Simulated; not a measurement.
Input (CAM-B3LYP/def2-TZVPD):

Input:
```yaml
crystal:
  periodic: [false, false, false]
  atoms:
    - {symbol: C, position_ang: [0.00050689, -0.00132078, 0.55496514]}
    - {symbol: F, position_ang: [-0.01645668, 1.26857246, -0.12029224]}
    - {symbol: F, position_ang: [1.10642385, -0.61968926, -0.12581178]}
    - {symbol: F, position_ang: [-1.09030510, -0.64800268, -0.12387274]}
basis:
  gaussian:
    orbitals: def2-TZVPD
hamiltonian:
  xc: {name: CAM-B3LYP}
total_charge: -1
output: {forces: true}
```

End of the output:

```
mean field: 0.65 GiB planned
mean field evaluation 1: about -9188.1868 eV, gradient 2.4e1 eV
mean field evaluation 2: about -9188.8101 eV, gradient 1.6e1 eV
mean field evaluation 4: about -9189.2553 eV, gradient 1.2e0 eV
mean field evaluation 8: about -9189.2735 eV, gradient 3.2e-1 eV
mean field evaluation 16: about -9189.2736 eV, gradient 4.3e-5 eV
mean field -9189.27360138 eV, -337.6995761373 hartree, gradient 4.3e-5 eV, S^2 0.000000; 0 other end points of the search recorded, 0 dependent functions left out
the calculation of the forces begins
reference -9189.27370568 eV, -337.6995799704 hartree; 17, 17 occupied and 140, 140 virtual orbitals, 765 factors
Total energy: -9189.27370568 eV, -337.6995799704 hartree
Atom 0 at     0.000507    -0.001321     0.554965 Å, force    -0.000581     0.001563    -0.635032 eV/Å
Atom 1 at    -0.016457     1.268572    -0.120292 Å, force     0.005514    -0.413346     0.210708 eV/Å
Atom 2 at     1.106424    -0.619689    -0.125812 Å, force    -0.359996     0.201283     0.212477 eV/Å
Atom 3 at    -1.090305    -0.648003    -0.123873 Å, force     0.355063     0.210500     0.211846 eV/Å
Dipole moment:    -0.000231     0.000602    -0.252349 e Å
```
